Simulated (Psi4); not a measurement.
**MP2/6-311+G(d,p) (Cholesky decomposition, density fitting for correlation, cholesky tolerance 1e-05, sweep point 7) run of C3H6O (oxetane)**

Aim: the vertical singlet–triplet gap of C3H6O (oxetane) at MP2/6-311+G** (Cholesky decomposition, density fitting for correlation, cholesky tolerance 1e-05, sweep point 7), from 2 runs. 

The results are computed with Psi4 1.11.

2 further runs of the same task are left out: 2 set aside as unsound or not needed.

### Step 1. The system as given

C3H6O has 10 atoms, charge 0, and is taken as a singlet. As SMILES, `C1COC1`. Geometry: relaxed at PBE0-D4/def2-TZVP.

Bond lengths: C1–C2 1.532 Å, C2–O3 1.434 Å, C1–C4 1.532 Å, O3–C4 1.434 Å, C1–H5 1.089 Å, C1–H6 1.089 Å, C2–H7 1.095 Å, C2–H8 1.095 Å, C4–H9 1.095 Å, C4–H10 1.095 Å. Some angles: C1–C2–O3 91.9°, C2–C1–C4 84.4°, C2–O3–C4 91.7°, C1–C4–O3 91.9°, C1–C2–H7 115.7°, C1–C2–H8 115.8°, O3–C2–H7 111.7°, O3–C2–H8 111.8°, C2–C1–H5 115.3°, C2–C1–H6 115.5°.

### Step 2. The energy at MP2/6-311+G(d,p) (Cholesky decomposition, density fitting for correlation, cholesky tolerance 1e-05, sweep point 7)

File calc.in:

```
memory 1600 MB

molecule mol {
  0 1
  C     -0.599130     0.517750    -0.075190
  C     -0.419380    -0.997090     0.061270
  O      1.008280    -0.871970     0.109830
  C      0.930030     0.555770     0.001820
  H     -1.025190     0.851830    -1.020120
  H     -1.121860     1.003500     0.747450
  H     -0.819130    -1.441330     0.978800
  H     -0.745780    -1.595590    -0.795340
  H      1.348230     1.052830     0.883310
  H      1.443940     0.924300    -0.891830
  units angstrom
  symmetry c1
}

set {
  basis 6-311+G**
  puream true
  scf_type cd
  num_frozen_docc 4
  cholesky_tolerance 1e-05
}

E = energy('mp2')
```

The run is started by

```
$ psi4 -n 1 calc.in calc.out
```

calc.out (excerpt; [...] marks lines left out):

```text
[...]
  Running in c1 symmetry.
[...]
  Nuclear repulsion =  128.774432063293631
[...]
  Multiplicity = 1
[...]
  Nalpha       = 16
  Nbeta        = 16
[...]
    Number of basis functions: 124
[...]
   @RHF iter   1:  -191.84799244580148   -3.11356e-01   3.58725e-03 DIIS/ADIIS
[...]
   @RHF iter  11:  -191.96159572313587   -8.35598e-12   3.73531e-09 DIIS
[...]
    Orbital Energies [Eh]
    ---------------------
    Doubly Occupied:
       1A    -20.545020     2A    -11.278293     3A    -11.278291
       4A    -11.231194     5A     -1.383762     6A     -1.015743
       7A     -0.935778     8A     -0.771577     9A     -0.689034
      10A     -0.672652    11A     -0.597307    12A     -0.563159
      13A     -0.539574    14A     -0.470004    15A     -0.463004
      16A     -0.409889
[...]
  @RHF Final Energy:  -191.96159572313587
   => Energetics <=
    Nuclear Repulsion Energy =            128.7744320632936308
    One-Electron Energy =                -515.7834911854791926
    Two-Electron Energy =                 195.0474633990497182
    Total Energy =                       -191.9615957231358720
[...]
 Multipole Moments:
 ------------------------------------------------------------------------------------
     Multipole            Electronic (a.u.)      Nuclear  (a.u.)        Total (a.u.)
 ------------------------------------------------------------------------------------
 L = 1.  Multiply by 2.5417464519 to convert [e a0] to [Debye]
 Dipole X            :          1.5397063           -2.2287680           -0.6890618
 Dipole Y            :         -1.3316905            1.9276437            0.5959533
 Dipole Z            :          0.1639558           -0.2378433           -0.0738875
 Magnitude           :                                                    0.9140163
[...]
```

Run time: 9.9 s. Hardware: 1 thread of Intel Xeon at 2.70GHz, shared host; peak memory 0.31 GiB.

### Step 3. The triplet

File input.inp:

```
memory 1600 mb

molecule system {
  0 3
  C     -0.599130     0.517750    -0.075190
  C     -0.419380    -0.997090     0.061270
  O      1.008280    -0.871970     0.109830
  C      0.930030     0.555770     0.001820
  H     -1.025190     0.851830    -1.020120
  H     -1.121860     1.003500     0.747450
  H     -0.819130    -1.441330     0.978800
  H     -0.745780    -1.595590    -0.795340
  H      1.348230     1.052830     0.883310
  H      1.443940     0.924300    -0.891830
  symmetry c1
}

set {
  reference          uhf
  puream             true
  scf_type           cd
  num_frozen_docc    4
  cholesky_tolerance 1e-05
  maxiter            100
}

energy("mp2/6-311+G**")
```

The run is started by

```
$ psi4 -i input.inp -o input.out -n 1
```

input.out (excerpt; [...] marks lines left out):

```text
[...]
  Running in c1 symmetry.
[...]
  Nuclear repulsion =  128.774432063293631
[...]
  Multiplicity = 3
[...]
  Nalpha       = 17
  Nbeta        = 15
[...]
    Number of basis functions: 124
[...]
   @UHF iter   1:  -191.51599937025549    2.06369e-02   3.57472e-03 ADIIS/DIIS
[...]
   @UHF iter  25:  -191.73551596190401   -1.78204e-11   4.86379e-09 DIIS
[...]
   @S^2 Observed:                2.013020144E+00
[...]
    Orbital Energies [Eh]
    ---------------------
    Alpha Occupied:
       1A    -20.799974     2A    -11.351993     3A    -11.351979
       4A    -11.284060     5A     -1.613949     6A     -1.110965
       7A     -1.038944     8A     -0.869022     9A     -0.849248
      10A     -0.802608    11A     -0.754799    12A     -0.666631
      13A     -0.637597    14A     -0.589256    15A     -0.538277
      16A     -0.537772    17A     -0.092555
    Alpha Virtual:
      18A      0.052991    19A      0.058047    20A      0.061778
      21A      0.092599    22A      0.100360    23A      0.109694
      24A      0.110100    25A      0.113418    26A      0.151317
[...]
  @UHF Final Energy:  -191.73551596190401
   => Energetics <=
    Nuclear Repulsion Energy =            128.7744320632936308
    One-Electron Energy =                -512.4769511795228709
    Two-Electron Energy =                 191.9670031543252549
    Total Energy =                       -191.7355159619040137
  UHF NO Occupations:
  HONO-2 :   15  A 1.9977956
  HONO-1 :   16  A 1.0000000
[...]
 Multipole Moments:
 ------------------------------------------------------------------------------------
     Multipole            Electronic (a.u.)      Nuclear  (a.u.)        Total (a.u.)
 ------------------------------------------------------------------------------------
 L = 1.  Multiply by 2.5417464519 to convert [e a0] to [Debye]
 Dipole X            :          0.5134079           -2.2287680           -1.7153601
 Dipole Y            :         -0.4451909            1.9276437            1.4824528
 Dipole Z            :          0.0200493           -0.2378433           -0.2177940
 Magnitude           :                                                    2.2776217
[...]
```

Run time: 12 s. Hardware: 1 thread of Intel Xeon at 2.70GHz, shared host; peak memory 0.32 GiB.

### Step 4. Summary of results

Level: MP2/6-311+G** (Cholesky decomposition, density fitting for correlation, cholesky tolerance 1e-05, sweep point 7), 4 core orbitals frozen.

| quantity | value |
| --- | --- |
| singlet: total energy | -192.60258 Eh |
| singlet: HOMO energy (Hartree–Fock orbitals) | -11.15 eV |
| singlet: LUMO energy (Hartree–Fock orbitals) | 2.00 eV |
| singlet: HOMO–LUMO gap (Hartree–Fock orbitals) | 13.16 eV |
| singlet: correlation energy (4 core orbitals frozen) | -641.0 mEh |
| triplet: total energy | -192.34331 Eh |
| triplet: HOMO energy (Hartree–Fock orbitals) (highest over α and β) | -2.52 eV |
| triplet: LUMO energy (Hartree–Fock orbitals) (lowest over α and β) | -0.59 eV |
| triplet: correlation energy (4 core orbitals frozen) | -607.8 mEh |
| triplet: ⟨S²⟩ of the reference determinant | 2.013 |
| vertical energy of the triplet above the singlet | 7.055 eV |

What this shows: At this shape the triplet lies 7.06 eV (681 kJ/mol) above the singlet.
